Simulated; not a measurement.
C3H7FN2 (`C=NC(C)(N)F`), relaxed with RKS PBE-D4/def2-SVP from a rough embedded geometry. The force threshold is 0.03 eV/Å; the program also tests the step.

Total charge 0; spin multiplicity 1.

Start:

```xyz
13

C    -0.483    0.583    1.831
N    -0.822    0.591    0.565
C     0.247    0.217   -0.335
C     0.260   -1.384   -0.468
N    -0.037    0.792   -1.606
F     1.424    0.670    0.070
H     0.522    0.372    2.163
H    -1.244    0.920    2.541
H     1.127   -1.654   -1.181
H    -0.623   -1.773   -0.806
H     0.575   -1.783    0.507
H    -1.015    0.609   -1.807
H     0.069    1.840   -1.473
```

Problem. How much energy does the relaxation release, and in how many steps? (Estimate.)

Solution. Computed: 0.64 eV, in 15 steps, 3 of them rejected.

Problem. Which bonds change most? (An estimate is asked.)

Solution. Computed: C4–H10 from 1.022 to 1.107 Å; C3–F6 from 1.325 to 1.408 Å; C3–C4 from 1.606 to 1.524 Å; C4–H9 from 1.154 to 1.106 Å.

Problem. Give the relaxed structure. (Best estimate.)

Solution. The program gave:
```xyz
13

C    -0.491    0.799    1.847
N    -0.789    0.303    0.709
C     0.249    0.056   -0.276
C     0.294   -1.431   -0.603
N     0.031    0.847   -1.465
F     1.517    0.425    0.214
H     0.549    1.036    2.161
H    -1.308    1.009    2.566
H     1.043   -1.605   -1.397
H    -0.699   -1.782   -0.943
H     0.577   -2.001    0.303
H    -0.826    0.522   -1.929
H    -0.147    1.822   -1.188
```
